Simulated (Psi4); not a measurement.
**C3H2F+ (SMILES Fc1c[cH+]1): levels of theory compared**

Aim: a comparison of 3 runs (BHLYP/aug-cc-pVDZ, PBE0/aug-cc-pVDZ, r2SCAN/aug-cc-pVDZ) of C3H2F+. 

The calculation is run with Psi4 1.11.

## 1. The system as given

C3H2F+: 6 atoms, total charge +1, spin state singlet. SMILES: `Fc1c[cH+]1`. The F1–C2 distance was set to 2.252 Å, away from the relaxed value. 

Bond lengths: C2–C3 1.384 Å, C2–C4 1.384 Å, C3–C4 1.382 Å, C3–H5 1.077 Å, C4–H6 1.077 Å. Angles: C2–C3–C4 60.1°, C3–C2–C4 59.9°, C2–C4–C3 60.1°, C2–C3–H5 150.5°, C4–C3–H5 149.5°, C2–C4–H6 150.6°, C3–C4–H6 149.4°. A long bond or contact: F1–C2 2.252 Å.

## 2. Energy and gradient at BHLYP/aug-cc-pVDZ (run 1)

calc.dat reads:

```
memory 1600 MB

molecule molecule1 {
  1 1
  F     -0.697626    -2.739024     1.080004
  C     -0.178030    -0.700530     0.276220
  C      0.660170     0.122710    -0.455960
  C     -0.464080     0.648280     0.152430
  H      1.540110     0.265140    -1.059800
  H     -1.091470     1.497420     0.364360
  symmetry c1
}

set {
  basis                aug-cc-pVDZ
  puream               true
  e_convergence        1e-09
  d_convergence        1e-08
  scf_type             pk
  dft_radial_points    99
  dft_spherical_points 590
}

e_tot, wfn = gradient("bhhlyp", return_wfn=True)
oeprop(wfn, "MULLIKEN_CHARGES", "QUADRUPOLE", "MAYER_INDICES", title="BHHLYP")
```

Launch:

```bash
$ psi4 calc.dat calc.out -n 1
```

calc.out:

```text
[...]
  Running in c1 symmetry.
[...]
  Nuclear repulsion =   83.841985572282297
[...]
  Multiplicity = 1
[...]
  Nalpha       = 14
  Nbeta        = 14
[...]
    Number of basis functions: 110
[...]
   @RKS iter   1:  -214.48041254350255   -3.92374e-01   4.81812e-03 DIIS/ADIIS
[...]
   @RKS iter  13:  -214.64366410568417   -1.25056e-12   1.72506e-09 DIIS
[...]
    Orbital Energies [Eh]
    ---------------------
    Doubly Occupied:
       1A    -25.568677     2A    -11.044358     3A    -10.995912
       4A    -10.995075     5A     -1.484421     6A     -1.383048
       7A     -0.989945     8A     -0.960110     9A     -0.834631
      10A     -0.748902    11A     -0.748246    12A     -0.694188
      13A     -0.693830    14A     -0.659631
[...]
  @RKS Final Energy:  -214.64366410568417
   => Energetics <=
    Nuclear Repulsion Energy =             83.8419855722822973
    One-Electron Energy =                -451.3749529591224245
    Two-Electron Energy =                 166.7675956089651379
    DFT Exchange-Correlation Energy =     -13.8782923278091666
    Empirical Dispersion Energy =           0.0000000000000000
    VV10 Nonlocal Energy =                  0.0000000000000000
    Total Energy =                       -214.6436641056841665
[...]
  -Total Gradient:
     Atom            X                  Y                   Z
    ------   -----------------  -----------------  -----------------
       1       -0.021450804764    -0.084132176141     0.033176504485
       2        0.004686263792     0.017893009078    -0.007135980663
       3        0.013778355400     0.036447555474    -0.017237320753
       4        0.005651832576     0.040007240919    -0.012844233600
       5       -0.004746220568    -0.003598003124     0.003875393757
       6        0.002080697142    -0.006617137507     0.000165446851
[...]
```

Wall time 23 s (1 thread of Intel Xeon 6975P-C (Granite Rapids), shared host); peak memory 0.55 GiB.

## 3. Energy and forces at PBE0/aug-cc-pVDZ (run 2)

c3h2f.inp reads:

```
memory 1600 MB

molecule {
  1 1
  F     -0.697626    -2.739024     1.080004
  C     -0.178030    -0.700530     0.276220
  C      0.660170     0.122710    -0.455960
  C     -0.464080     0.648280     0.152430
  H      1.540110     0.265140    -1.059800
  H     -1.091470     1.497420     0.364360
  symmetry c1
  no_reorient
  no_com
}

set basis aug-cc-pVDZ
set reference rks
set puream true
set e_convergence 1e-09
set d_convergence 1e-08
set scf_type pk
set dft_radial_points 99
set dft_spherical_points 590

e, wfn = gradient("pbe0", return_wfn=True)
```

Launch:

```bash
$ psi4 -n 1 c3h2f.inp c3h2f.out
```

c3h2f.out:

```text
[...]
  Running in c1 symmetry.
[...]
  Nuclear repulsion =   83.841985572282297
[...]
  Multiplicity = 1
[...]
  Nalpha       = 14
  Nbeta        = 14
[...]
    Number of basis functions: 110
[...]
   @RKS iter   1:  -214.43248945578358   -3.14528e-01   4.11418e-03 ADIIS/DIIS
[...]
   @RKS iter  12:  -214.53415930345824   -1.13687e-12   1.83217e-09 DIIS
[...]
    Orbital Energies [Eh]
    ---------------------
    Doubly Occupied:
       1A    -25.021368     2A    -10.678263     3A    -10.634370
       4A    -10.633760     5A     -1.355078     6A     -1.289943
       7A     -0.920138     8A     -0.893856     9A     -0.779679
      10A     -0.713798    11A     -0.693908    12A     -0.626011
      13A     -0.604651    14A     -0.604057
[...]
  @RKS Final Energy:  -214.53415930345824
   => Energetics <=
    Nuclear Repulsion Energy =             83.8419855722822973
    One-Electron Energy =                -451.4307318501804502
    Two-Electron Energy =                 173.2336681705200476
    DFT Exchange-Correlation Energy =     -20.1790811960801229
    Empirical Dispersion Energy =           0.0000000000000000
    VV10 Nonlocal Energy =                  0.0000000000000000
    Total Energy =                       -214.5341593034582388
[...]
  -Total Gradient:
     Atom            X                  Y                   Z
    ------   -----------------  -----------------  -----------------
       1       -0.019401702136    -0.076096194664     0.030007539837
       2        0.006092389152     0.023464933958    -0.009326865509
       3        0.006329905430     0.035918024737    -0.012293328871
       4        0.011293435043     0.033384953975    -0.014983859047
       5       -0.009486909387    -0.004985816367     0.007272559759
       6        0.005173146995    -0.011684873618    -0.000676444278
[...]
```

It took 22 s on 1 thread of Intel Xeon 6975P-C (Granite Rapids), shared host; peak memory 0.54 GiB.

## 4. The energy at r2SCAN/aug-cc-pVDZ (run 3)

run_ase.py reads:

```python
import numpy as np
from ase.calculators.psi4 import Psi4
from ase import Atoms

atoms = Atoms(['F', 'C', 'C', 'C', 'H', 'H'], positions=[
    [-0.697626, -2.739024, 1.080004],
    [-0.178030, -0.700530, 0.276220],
    [0.660170, 0.122710, -0.455960],
    [-0.464080, 0.648280, 0.152430],
    [1.540110, 0.265140, -1.059800],
    [-1.091470, 1.497420, 0.364360],
])
calc = Psi4(atoms=atoms, method='r2scan', basis='aug-cc-pVDZ', memory='1600MB', num_threads=1, charge=1, multiplicity=1, label='c3h2f')
calc.psi4.set_options({'puream': True, 'e_convergence': 1e-09, 'd_convergence': 1e-08, 'scf_type': 'pk', 'dft_radial_points': 99, 'dft_spherical_points': 590})
atoms.calc = calc

print(f'energy: {atoms.get_potential_energy():.6f} eV')
```

Launch:

```bash
$ python run_ase.py
```

c3h2f.dat:

```text
[...]
  Running in c1 symmetry.
[...]
  Nuclear repulsion =   83.841985572282297
[...]
  Multiplicity = 1
[...]
  Nalpha       = 14
  Nbeta        = 14
[...]
    Number of basis functions: 110
[...]
   @RKS iter   1:  -214.51602963635352   -1.82392e-01   4.70046e-03 DIIS/ADIIS
[...]
   @RKS iter  14:  -214.66893209959954   -1.93268e-12   2.48154e-09 DIIS
[...]
  @RKS Final Energy:  -214.66893209959954
   => Energetics <=
    Nuclear Repulsion Energy =             83.8419855722822973
    One-Electron Energy =                -451.4686464715139778
    Two-Electron Energy =                 179.6852238436405287
    DFT Exchange-Correlation Energy =     -26.7274950440083856
    Empirical Dispersion Energy =           0.0000000000000000
    VV10 Nonlocal Energy =                  0.0000000000000000
    Total Energy =                       -214.6689320995995445
[...]
 Multipole Moments:
 ------------------------------------------------------------------------------------
     Multipole            Electronic (a.u.)      Nuclear  (a.u.)        Total (a.u.)
 ------------------------------------------------------------------------------------
 L = 1.  Multiply by 2.5417464519 to convert [e a0] to [Debye]
 Dipole X            :         -0.5626078            1.2843267            0.7217189
 Dipole Y            :         -2.2094584            5.0436391            2.8341808
 Dipole Z            :          0.8716124           -1.9892341           -1.1176217
 Magnitude           :                                                    3.1309004
[...]
```

The script printed:

```text
energy: -5841.439179 eV
```

Run time: 34 s. Hardware: 1 thread of Intel Xeon 6975P-C (Granite Rapids), shared host; peak memory 0.57 GiB.

## 5. All runs side by side

```tsv
run	level	task	energy (Eh)	HOMO energy (eV)	LUMO energy (eV)	HOMO–LUMO gap (eV)	wall time
1	BHLYP/aug-cc-pVDZ	gradient	-214.643664	-17.95	-11.38	6.57	23 s
2	PBE0/aug-cc-pVDZ	gradient	-214.534159	-16.44	-12.44	3.99	22 s
3	r2SCAN/aug-cc-pVDZ	energy	-214.668932	-14.57	-13.33	1.24	34 s
```

## 6. What came out

```
            quantity          value
 run 3: total energy  -214.66893 Eh
  run 3: HOMO energy      -14.57 eV
  run 3: LUMO energy      -13.33 eV
run 3: HOMO–LUMO gap        1.24 eV
```

What this shows: The HOMO–LUMO gap runs from 1.24 eV (r2SCAN/aug-cc-pVDZ) to 6.57 eV (BHLYP/aug-cc-pVDZ). Totals of different functionals can't be ranked against each other. All runs together took 79 s, the longest 34 s.
